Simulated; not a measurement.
`NCC(O)(F)F` + H₂ → `CC(O)(F)F` + NH₃  (hydrogenolysis of a C–N bond)

Isolated molecules relaxed with PBE0-D4/def2-TZVP; ΔE leaves out vibrations. CBS: MP2 limit from def2 TZ/QZ plus the TZ coupled-cluster correction, frozen cores. This one scheme is used for every species. Each species was taken in one conformer, which may not be the lowest.

`NCC(O)(F)F`:

Z-matrix (Å, degrees):
```
C
C 1 1.521
N 1 1.452 2 107.9
H 1 1.091 2 107.0 3 -117.3
H 1 1.095 2 108.7 3 125.8
F 2 1.373 1 108.7 3 -78.0
O 2 1.346 1 112.6 3 44.3
F 2 1.346 1 110.5 3 166.7
H 3 1.009 1 111.9 2 -157.0
H 3 1.012 1 111.4 2 81.7
H 7 0.975 2 104.6 1 -28.3
```

H₂:

Cartesian coordinates in Å:
```
H -0.324 -0.169 -0.074
H 0.324 0.169 0.074
```

`CC(O)(F)F`:

Z-matrix (Å, degrees):
```
C
C 1 1.498
H 1 1.089 2 109.2
H 1 1.089 2 109.4 3 -120.1
H 1 1.089 2 109.4 3 120.1
O 2 1.354 1 111.3 3 180.0
F 2 1.366 1 110.6 3 -57.6
F 2 1.366 1 110.6 3 57.6
H 6 0.965 2 108.4 1 180.0
```

NH₃:

Z-matrix (Å, degrees):
```
N
H 1 1.013
H 1 1.013 2 107.1
H 1 1.013 2 107.1 3 -114.5
```

```tsv
species	CCSD(T)/def2-TZVPP energy (Eh)
`NCC(O)(F)F`	-408.38158
H₂	-1.17233
`CC(O)(F)F`	-353.11304
NH₃	-56.47595
```

Q: Work out ΔE.

A: ΔE = (-353.11304) + (-56.47595) − (-408.38158) − (-1.17233) = -0.03508 Eh = -92.1 kJ/mol. CCSD(T)/CBS gives -94.2 kJ/mol.

Largest T1 diagnostic among the species: 0.011.

From BLYP to BHLYP (50 % exact exchange), in def2-TZVPP and without D4, ΔE moves by −3.6 kJ/mol. In def2-TZVPP, CCSD(T) changes the Hartree–Fock value by +20.1 kJ/mol (the triples alone add +4.6 kJ/mol) and MP2 changes it by +20.7 kJ/mol.

Wall-clock times of runs on species here (2 to 11 atoms): PBE0-D4/def2-TZVPP single point (4 runs), 0.05 to 3.9 s each; PBE0-D4/def2-TZVP relaxation (4 runs), 0.15 to 42 s each; PBE0-D4/def2-TZVP vibrational analysis (4 runs), 0.15 s to 2.6 min each; CCSD(T)/def2-TZVPP single point (4 runs), 0.1 s to 5.2 min each. They ran on 2 to 4 threads of AMD EPYC 7R13 or Arm Neoverse V1 (where recorded). Some hosts were shared, so the times are rough. The program was a development build.
